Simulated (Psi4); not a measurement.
# CH3Cl (chloromethane) at 4 levels

Aim: a comparison of 4 runs (B3LYP/6-31G*, MP2/6-31+G*, OMP2/cc-pVDZ) of CH3Cl (chloromethane). 

Program for the calculation: Psi4 1.11.

3 further runs of the same task are left out: 3 set aside as unsound or not needed.

## (1) The molecule

CH3Cl: 5 atoms, total charge 0, spin state singlet. As SMILES, `CCl`. Geometry: relaxed at PBE0-D4/def2-TZVP.

Bond lengths: C1–Cl2 1.773 Å, C1–H3 1.087 Å, C1–H4 1.088 Å, C1–H5 1.088 Å. Angles: Cl2–C1–H3 108.7°, Cl2–C1–H4 108.7°, Cl2–C1–H5 108.6°, H3–C1–H4 110.3°, H3–C1–H5 110.3°, H4–C1–H5 110.3°.

## (2) Energy and forces at B3LYP/6-31G(d) (Cartesian functions) (run 1)

ch3cl.json reads:

```json
{
 "schema_name": "qcschema_input",
 "schema_version": 1,
 "molecule": {
  "schema_name": "qcschema_molecule",
  "schema_version": 2,
  "symbols": ["C", "Cl", "H", "H", "H"],
  "geometry": [-0.22846789, 0.01889726, 0.09694295, 2.77676357, -0.54953236, -1.27084082, -0.538194, -1.35191007, 1.59625166, -1.66295899, -0.18349241, -1.36079178, -0.25284536, 1.92695373, 0.86001436],
  "molecular_charge": 0,
  "molecular_multiplicity": 1,
  "fix_symmetry": "c1",
  "fix_com": true,
  "fix_orientation": true
 },
 "driver": "gradient",
 "model": {
  "method": "b3lyp",
  "basis": "6-31G*"
 },
 "keywords": {
  "puream": false,
  "e_convergence": 1e-09,
  "d_convergence": 1e-08,
  "scf_type": "pk",
  "dft_radial_points": 99,
  "dft_spherical_points": 590,
  "scf_properties": ["MULLIKEN_CHARGES", "WIBERG_LOWDIN_INDICES", "DIPOLE"]
 }
}
```

Launch:

```sh
$ psi4 --qcschema ch3cl.json -n 1 --memory 1600MB
```

stdout:

```text
[...]
  Running in c1 symmetry.
[...]
  Nuclear repulsion =   51.538287124093046
[...]
  Multiplicity = 1
[...]
  Nalpha       = 13
  Nbeta        = 13
[...]
    Number of basis functions: 40
[...]
   @RKS iter   1:  -500.01227148255293   -2.00300e-01   1.07507e-02 ADIIS/DIIS
[...]
   @RKS iter   9:  -500.10816201258865   -8.52651e-13   3.09920e-09 DIIS
[...]
    Orbital Energies [Eh]
    ---------------------
    Doubly Occupied:
       1A   -101.535068     2A    -10.242608     3A     -9.451953
       4A     -7.216098     5A     -7.205876     6A     -7.205876
       7A     -0.855297     8A     -0.678330     9A     -0.453906
      10A     -0.453881    11A     -0.415936    12A     -0.295881
      13A     -0.295876
[...]
  @RKS Final Energy:  -500.10816201258865
   => Energetics <=
    Nuclear Repulsion Energy =             51.5382871240930456
    One-Electron Energy =                -790.7108213239819179
    Two-Electron Energy =                 267.1050927735523146
    DFT Exchange-Correlation Energy =     -28.0407205862520890
    Empirical Dispersion Energy =           0.0000000000000000
    VV10 Nonlocal Energy =                  0.0000000000000000
    Total Energy =                       -500.1081620125886502
[...]
 Multipole Moments:
 ------------------------------------------------------------------------------------
     Multipole            Electronic (a.u.)      Nuclear  (a.u.)        Total (a.u.)
 ------------------------------------------------------------------------------------
 L = 1.  Multiply by 2.5417464519 to convert [e a0] to [Debye]
 Dipole X            :        -44.0900823           43.3801750           -0.7099073
 Dipole Y            :          8.9714097           -8.8371153            0.1342944
 Dipole Z            :         20.2502589          -19.9271620            0.3230969
 Magnitude           :                                                    0.7914512
[...]
  Mulliken Charges: (a.u.)
   Center  Symbol    Alpha    Beta     Spin     Total
       1     C     3.26161  3.26161  0.00000 -0.52323
       2    CL     8.54026  8.54026  0.00000 -0.08052
       3     H     0.39937  0.39937  0.00000  0.20126
       4     H     0.39938  0.39938  0.00000  0.20124
       5     H     0.39938  0.39938  0.00000  0.20125
   Total alpha = 13.00000, Total beta = 13.00000, Total charge =  0.00000
  Wiberg Bond Indices using Orthogonal Lowdin Orbitals:
[...]
  -Total Gradient:
     Atom            X                  Y                   Z
    ------   -----------------  -----------------  -----------------
       1        0.007131115963    -0.001393662718    -0.003190262873
       2       -0.011632844127     0.002206606643     0.005293243574
       3        0.001259571030     0.001051413765    -0.001800667412
       4        0.002234216703    -0.000004648036     0.000822906382
       5        0.001008291214    -0.001859818669    -0.001125333445
[...]
```

The result, in JSON:

```text
{
 "driver": "gradient",
 "model": {
  "method": "b3lyp",
  "basis": "6-31G*"
 },
 "success": true,
 "return_result": [0.007131115962690258, -0.0013936627182309282, -0.003190262872938332, -0.011632844126932676, 0.002206606642750894, 0.005293243573795778, 0.0012595710295070367, 0.0010514137646642496, -0.0018006674121377464, 0.002234216702867345, -4.648036140888351e-06, 0.0008229063819518434, 0.001008291213730464, -0.001859818669143476, -0.0011253334452250574],
 "properties": {
  "calcinfo_nbasis": 40,
  "calcinfo_nmo": 40,
  "calcinfo_nalpha": 13,
  "calcinfo_nbeta": 13,
  "calcinfo_natom": 5,
  "nuclear_repulsion_energy": 51.538287124093046,
  "return_energy": -500.10816201258865,
  "return_gradient": [0.007131115962690258, -0.0013936627182309282, -0.003190262872938332, -0.011632844126932676, 0.002206606642750894, 0.005293243573795778, 0.0012595710295070367, 0.0010514137646642496, -0.0018006674121377464, 0.002234216702867345, -4.648036140888351e-06, 0.0008229063819518434, 0.001008291213730464, -0.001859818669143476, -0.0011253334452250574],
  "scf_one_electron_energy": -790.7108213239819,
  "scf_two_electron_energy": 267.1050927735523,
  "scf_xc_energy": -28.04072058625209,
  "scf_dipole_moment": [-0.7099073048918356, 0.1342943529557843, 0.323096921188494],
  "scf_total_energy": -500.10816201258865,
  "scf_total_gradient": [0.007131115962690258, -0.0013936627182309282, -0.003190262872938332, -0.011632844126932676, 0.002206606642750894, 0.005293243573795778, 0.0012595710295070367, 0.0010514137646642496, -0.0018006674121377464, 0.002234216702867345, -4.648036140888351e-06, 0.0008229063819518434, 0.001008291213730464, -0.001859818669143476, -0.0011253334452250574],
  "scf_iterations": 9
 }
}
```

Run time: 4.8 s. Hardware: 1 thread of INTEL XEON PLATINUM 8581C at 2.30GHz (Emerald Rapids), shared host; peak memory 0.52 GiB.

## (3) A single-point energy at MP2/6-31+G(d) (spherical functions) (run 2)

ch3cl.in reads:

```
memory 1600 mb

molecule molecule1 {
  0 1
  C     -0.120900     0.010000     0.051300
  Cl     1.469400    -0.290800    -0.672500
  H     -0.284800    -0.715400     0.844700
  H     -0.880000    -0.097100    -0.720100
  H     -0.133800     1.019700     0.455100
  symmetry c1
  no_reorient
  no_com
}

set {
  basis 6-31+G*
  puream true
  e_convergence 1e-09
  d_convergence 1e-08
  scf_type pk
  num_frozen_docc 6
  mp2_type conv
}

e_tot, wfn = energy('mp2', return_wfn=True)
```

Launch:

```sh
$ psi4 ch3cl.in ch3cl.out -n 1
```

ch3cl.out:

```text
[...]
  Running in c1 symmetry.
[...]
  Nuclear repulsion =   51.538287153676670
[...]
  Multiplicity = 1
[...]
  Nalpha       = 13
  Nbeta        = 13
[...]
    Number of basis functions: 46
[...]
   @RHF iter   1:  -499.06749577572987   -3.94441e-01   3.98570e-03 ADIIS/DIIS
[...]
   @RHF iter  10:  -499.09210210554846   -2.61480e-12   3.37245e-09 DIIS
[...]
    Orbital Energies [Eh]
    ---------------------
    Doubly Occupied:
       1A   -104.810377     2A    -11.289241     3A    -10.548644
       4A     -8.017414     5A     -8.014017     6A     -8.014017
       7A     -1.134491     8A     -0.917197     9A     -0.622019
      10A     -0.621986    11A     -0.550613    12A     -0.436324
      13A     -0.436317
[...]
  @RHF Final Energy:  -499.09210210554846
   => Energetics <=
    Nuclear Repulsion Energy =             51.5382871536766700
    One-Electron Energy =                -790.4354673466706345
    Two-Electron Energy =                 239.8050780874454517
    Total Energy =                       -499.0921021055484630
[...]
 Multipole Moments:
 ------------------------------------------------------------------------------------
     Multipole            Electronic (a.u.)      Nuclear  (a.u.)        Total (a.u.)
 ------------------------------------------------------------------------------------
 L = 1.  Multiply by 2.5417464519 to convert [e a0] to [Debye]
 Dipole X            :        -44.1774778           43.3801750           -0.7973028
 Dipole Y            :          8.9879352           -8.8371153            0.1508200
 Dipole Z            :         20.2900388          -19.9271620            0.3628768
 Magnitude           :                                                    0.8888858
[...]
	SCS-MP2 Total Energy (a.u.)        :  -499.35107831983265
	SOS-MP2 Total Energy (a.u.)        :  -499.33032433776924
	SCSN-MP2 Total Energy (a.u.)       :  -499.20168313084304
[...]
	SOS-PI-MP2 Total Energy (a.u.)     :  -499.37002804313937
[...]
	MP2 Total Energy (a.u.)            :  -499.35288257858923
[...]
```

It took 1.4 s on 1 thread of INTEL XEON PLATINUM 8581C at 2.30GHz (Emerald Rapids), shared host; peak memory 0.2 GiB.

Run 3 isn't shown in full; the table further down has it.

## (4) Energy and one-electron properties at OMP2/cc-pVDZ (density fitting, density fitting for correlation) (run 4)

ch3cl.sdf reads:

```

     RDKit          3D

  5  4  0  0  0  0  0  0  0  0999 V2000
   -0.1209    0.0100    0.0513 C   0  0  0  0  0  0  0  0  0  0  0  0
    1.4694   -0.2908   -0.6725 Cl  0  0  0  0  0  0  0  0  0  0  0  0
   -0.2848   -0.7154    0.8447 H   0  0  0  0  0  0  0  0  0  0  0  0
   -0.8800   -0.0971   -0.7201 H   0  0  0  0  0  0  0  0  0  0  0  0
   -0.1338    1.0197    0.4551 H   0  0  0  0  0  0  0  0  0  0  0  0
  2  1  1  0
  3  1  1  0
  4  1  1  0
  5  1  1  0
M  END
$$$$
```

calc.py reads:

```python
import psi4
from rdkit import Chem

psi4.set_memory('1600 MB')
psi4.set_num_threads(1)
psi4.set_output_file('psi4.out', False)

rd = Chem.SDMolSupplier('ch3cl.sdf', removeHs=False, sanitize=False)[0]
xyz = rd.GetConformer().GetPositions()
atoms = '\n'.join(f'{a.GetSymbol()} {x:.4f} {y:.4f} {z:.4f}' for a, (x, y, z) in zip(rd.GetAtoms(), xyz))
m = psi4.geometry('0 1\n' + atoms + '\nsymmetry c1')

psi4.set_options({
    'scf_type': 'df',
    'mp2_type': 'df',
})

E, wfn = psi4.energy('omp2/cc-pVDZ', molecule=m, return_wfn=True)
psi4.oeprop(wfn, 'MBIS_CHARGES', 'MULLIKEN_CHARGES')
print(f'omp2/cc-pVDZ energy: {E:.10f} Eh')
```

Launch:

```sh
$ python calc.py
```

psi4.out:

```text
[...]
  Running in c1 symmetry.
[...]
  Nuclear repulsion =   51.538287153676670
[...]
  Multiplicity = 1
[...]
  Nalpha       = 13
  Nbeta        = 13
[...]
    Number of basis functions: 47
[...]
   @DF-RHF iter   1:  -499.09308402842385   -3.54856e-01   3.80239e-03 DIIS/ADIIS
[...]
   @DF-RHF iter  10:  -499.11763925820583   -1.36424e-12   1.61230e-09 DIIS
[...]
    Orbital Energies [Eh]
    ---------------------
    Doubly Occupied:
       1A   -104.816673     2A    -11.295889     3A    -10.543740
       4A     -8.011355     5A     -8.007898     6A     -8.007898
       7A     -1.129261     8A     -0.913056     9A     -0.616623
      10A     -0.616591    11A     -0.544505    12A     -0.431874
      13A     -0.431868
[...]
  @DF-RHF Final Energy:  -499.11763925820583
   => Energetics <=
    Nuclear Repulsion Energy =             51.5382871536766700
    One-Electron Energy =                -790.5773907375535146
    Two-Electron Energy =                 239.9214643256709962
    Total Energy =                       -499.1176392582058270
[...]
 Multipole Moments:
 ------------------------------------------------------------------------------------
     Multipole            Electronic (a.u.)      Nuclear  (a.u.)        Total (a.u.)
 ------------------------------------------------------------------------------------
 L = 1.  Multiply by 2.5417464519 to convert [e a0] to [Debye]
 Dipole X            :          3.6509678           -4.4075765           -0.7566086
 Dipole Y            :         -0.6907137            0.8338383            0.1431245
 Dipole Z            :         -1.6615412            2.0058950            0.3443538
 Magnitude           :                                                    0.8435169
[...]
	Warning: cc_lambda option is changed to TRUE
	For this residual convergence, default PCG convergence is:     1.00e-07
[...]
	DF-MP2 Total Energy (a.u.)         :  -499.41146341907489
[...]
	DF-MP2 Total Energy (a.u.)         :  -499.41320510066930
[...]
	DF-OMP2 Total Energy (a.u.)        :  -499.41320510066225
[...]
  Mulliken Charges: (a.u.)
   Center  Symbol    Alpha    Beta     Spin     Total
       1     C     3.04934  3.04934  0.00000 -0.09867
       2    CL     8.57561  8.57561  0.00000 -0.15122
       3     H     0.45835  0.45835  0.00000  0.08329
       4     H     0.45835  0.45835  0.00000  0.08330
       5     H     0.45835  0.45835  0.00000  0.08330
   Total alpha = 13.00000, Total beta = 13.00000, Total charge = -0.00000
[...]
```

Standard output:

```text
omp2/cc-pVDZ energy: -499.4132051007 Eh
```

Run time: 3.9 s. Hardware: 1 thread of INTEL XEON PLATINUM 8581C at 2.30GHz (Emerald Rapids), shared host; peak memory 0.28 GiB.

Atomic charges (e):

```
atom    MBIS  Mulliken
  C1  -0.196    -0.099
 Cl2  -0.181    -0.151
  H3  +0.126    +0.083
  H4  +0.126    +0.083
  H5  +0.126    +0.083
```

## (5) Overview of the runs

```
run                                                                  level        task  Cartesian functions  energy (Eh)  HOMO energy (eV)  LUMO energy (eV)  HOMO–LUMO gap (eV)  wall time
  1                                     B3LYP/6-31G* (Cartesian functions)    gradient                  yes  -500.108162             -8.05              0.98                9.03      4.8 s
  2                                      MP2/6-31+G* (spherical functions)      energy                   no  -499.352883            -11.87              2.15               14.03      1.4 s
  3  OMP2/cc-pVDZ (DKH3, density fitting, density fitting for correlation)  properties                   no  -500.630675            -11.74              4.63               16.37      3.6 s
  4        OMP2/cc-pVDZ (density fitting, density fitting for correlation)  properties                   no  -499.413205            -11.75              4.63               16.38      3.9 s
```

## (6) Results

| quantity | value |
| --- | --- |
| run 4: total energy | -499.41321 Eh |
| run 4: HOMO energy (Hartree–Fock orbitals) | -11.75 eV |
| run 4: LUMO energy (Hartree–Fock orbitals) | 4.63 eV |
| run 4: HOMO–LUMO gap (Hartree–Fock orbitals) | 16.38 eV |
| run 4: correlation energy | -295.6 mEh |

Some runs of one species differ in core potentials or relativity; totals across that change don't compare. All runs together took 14 s, the longest 4.8 s.
